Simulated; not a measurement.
A nudged elastic band was laid between two geometries of BF2H + H (5 atoms, charge 0, multiplicity 2).

These are results of an electronic-structure code, UKS r2SCAN-D4/6-31G*, not measurements.

```json
{
 "movable images": "5",
 "climbing image": "yes",
 "spring": "5.0 eV/Å²",
 "optimiser": "quadratic models (default)",
 "start path": "through a guess of the saddle point",
 "force threshold": "0.03 eV/Å",
 "iteration limit": "60",
 "end points": "relaxed"
}
```

Image 0:

```xyz
5
Properties=species:S:1:pos:R:3
B 0.000 0.002 -0.176
H 0.000 0.009 1.018
F 1.133 -0.001 -0.854
F -1.133 -0.001 -0.854
H 0.000 -0.009 3.387
```

Image 6:

```xyz
5
Properties=species:S:1:pos:R:3
B 0.000 0.000 -0.487
H 0.000 -0.001 2.266
F 1.145 0.000 -1.135
F -1.145 0.000 -1.135
H 0.000 -0.001 3.011
```

Question: What changes between the two ends?

Answer: Bonds broken: B1–H2. Bonds formed: H2–H5. BF2H + H becomes BF2 + H2.

Question: Give the energies along the band, and the barrier.

Answer: The run converged. The highest image is number 3 of 0 to 6, 34.1 kJ/mol above the first end and 22.3 kJ/mol above the last; the last end lies 11.8 kJ/mol above the first. A vibrational analysis at the climbing image gives one clearly imaginary mode, 981i cm⁻¹: a first-order saddle point.

| image | path coordinate (Å) | energy (kJ/mol) | B1–H2 (Å) | H2–H5 (Å) |
| --- | --- | --- | --- | --- |
| 0 | 0.00 | 0.0 | 1.19 | 2.37 |
| 1 | 0.40 | 1.3 | 1.20 | 1.92 |
| 2 | 0.80 | 8.2 | 1.23 | 1.46 |
| 3 | 1.19 | 34.1 | 1.54 | 0.90 |
| 4 | 1.68 | 20.5 | 2.00 | 0.76 |
| 5 | 2.16 | 13.6 | 2.46 | 0.75 |
| 6 | 2.64 | 11.8 | 2.75 | 0.74 |

Question: What is the geometry of the highest image?

Answer: 
```xyz
5
Properties=species:S:1:pos:R:3
B 0.000 -0.030 -0.028
H 0.000 -0.024 1.509
F 1.140 0.016 -0.686
F -1.140 0.016 -0.686
H 0.000 0.022 2.412
```

Question: What are the harmonic wavenumbers there?

Answer: 981i, 30, 195, 518, 1138, 1168, 1182, 1464, 1726 cm⁻¹.

Time of the run: 3.4 min on 1 thread of Arm Neoverse V1, with other jobs on the host, peak memory 0.13 GiB.
